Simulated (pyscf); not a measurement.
**Four-centre exchange: H₂N–Si(Cl)(Cl)–Cl (SMILES N[Si](Cl)(Cl)Cl) + H₂ (SMILES [H][H]) → H₂N–Si(Cl)(Cl)–Cl (SMILES N[Si](Cl)(Cl)Cl) + H₂ (SMILES [H][H])**

Gas phase, singlet surface, charge 0. Bonds broken: N1–H8, H6–H9. Bonds formed: N1–H6, H8–H9. PySCF, gas phase, ωB97X-D3(BJ)/def2-SVP geometries.

Transition state (Å):

```xyz
9

N     -0.8400    -0.0417     0.9024
Si    -0.0665     0.1504    -0.6291
Cl     1.4699     1.4531    -0.3500
Cl    -1.3492     0.9015    -2.0261
Cl     0.6628    -1.6224    -1.3266
H     -0.8821     0.8891     1.7961
H     -1.6436    -0.6693     0.9773
H     -0.2182     0.0672     2.0286
H     -0.3267     0.9085     2.7947
```

One imaginary mode, 2957i cm⁻¹; descent along it reached the two sides named.

```csv
bond,change,reactant side (Å),saddle,product side
N1–H8,breaks,1.014,1.291,2.8
H6–H9,breaks,0.761,1.143,3.5
N1–H6,forms,2.7,1.291,1.014
H8–H9,forms,3.5,1.143,0.761
```

Electronic energies relative to the separated reactants (kcal/mol):

| level | barrier | reaction energy | reverse barrier |
|---|---|---|---|
| ωB97X-D3(BJ)/def2-TZVP | 78.6 | 0.0 | 78.6 |
| PBE/def2-TZVP | 67.6 | 0.0 | 67.6 |
| r²SCAN/def2-TZVP | 72.5 | 0.0 | 72.5 |
| B3LYP-D3(BJ)/def2-TZVP | 75.2 | 0.0 | 75.2 |
| PBE0-D3(BJ)/def2-TZVP | 72.5 | 0.0 | 72.5 |
| M06-2X/def2-TZVP | 79.4 | 0.0 | 79.4 |
| ωB97M-D3(BJ)/def2-TZVP | 76.7 | 0.0 | 76.7 |
| HF/def2-TZVP | 98.3 | 0.0 | 98.3 |

With ωB97M-D3(BJ)/def2-TZVP energies and thermal terms (ideal gas, 1 atm, RRHO with modes under 100 cm⁻¹ raised to 100, one conformer, R ln 2 for chiral ones without a mode under 150 cm⁻¹), in kcal/mol:

| T (K) | ΔH‡ | ΔG‡ | ΔH | ΔG |
|---|---|---|---|---|
| 298 | 74.4 | 82.9 | 0.0 | 0.0 |
| 600 | 73.7 | 91.8 | 0.0 | 0.0 |
| 900 | 73.7 | 100.9 | 0.0 | 0.0 |
| 1200 | 74.1 | 109.9 | 0.0 | 0.0 |

The same reactants have a lower exit, to Cl–SiH(Cl)–Cl + NH₃ (barrier +49.6 kcal/mol at ωB97M-D3(BJ)/def2-TZVP, against +76.7 kcal/mol here). One saddle was located; it need not be the lowest between these sides.
